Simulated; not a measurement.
Reading a saddle point

A first-order saddle point of AlSiH5O, closed shell, PBE0-D4/def2-TZVP, with one imaginary mode of 447i cm⁻¹:

Al1  (-0.828, -0.010, 0.979)
Si2  (1.269, 0.274, -0.181)
H3  (-0.308, -0.256, -0.794)
O4  (-2.472, -0.420, 0.928)
H5  (2.331, 0.722, 0.789)
H6  (1.787, -1.018, -0.711)
H7  (1.153, 1.402, -1.145)
H8  (-2.933, -0.693, 0.136)
(Å)

Program: an electronic-structure code. Basis: def2-TZVPP and def2-QZVPP. Cores are frozen in the correlated methods. Extrapolation: Hartree–Fock as exp(−7.88 √X), correlation as X^−2.97.

Task: Which contacts change along the imaginary mode, and what lies on either side? (Judge from chemistry; the calculation decides.)

Result: The calculation gives: The step is AlSiH₅O ([OH][AlH][SiH3]) → AlHO ([OH][Al]) + SiH₄, with the molecules in contact on both sides. Shortening one way: Si2–H3; lengthening the same way: Al1–Si2, Al1–H3.
```csv
pair,one side (Å),saddle (Å),other side (Å)
Si2–H3,3.60,1.77,1.49
Al1–Si2,2.45,2.41,3.79
Al1–H3,1.59,1.86,3.26
```

Task: Which side is lower, and how far does the saddle lie above each? (Judge from chemistry; the value comes from the calculation.)

Result: By the calculation: The side with Al1–Si2, Al1–H3 short is lower by 14.10 kcal/mol; the saddle lies 50.69 kcal/mol above it and 36.59 kcal/mol above the other (CCSD(T) at an estimated basis limit (MP2 extrapolated from triple and quadruple zeta, plus CCSD(T) − MP2 in triple zeta); electronic energies).

No T1 diagnostic of these runs exceeds 0.016. The restricted Hartree–Fock reference is unstable towards an unrestricted one at one or more of these structures.

Losses and insertions of silylenes and their heavier kin drive the gas-phase chemistry of silicon and germanium vapour deposition.

Labels in which every atom is bracketed show which atoms are joined, not bond orders.

For scale, one of the runs: CCSD(T)/def2-TZVPP, 185 basis functions, launched by `dft run in.yaml --threads 2 --pin off --events-out ev --progress --plain --max-ram 4352MiB`. Hardware: 2 CPU threads of an Arm Neoverse V2, shared host. Wall time 28 s; peak host memory 1.7 GiB.
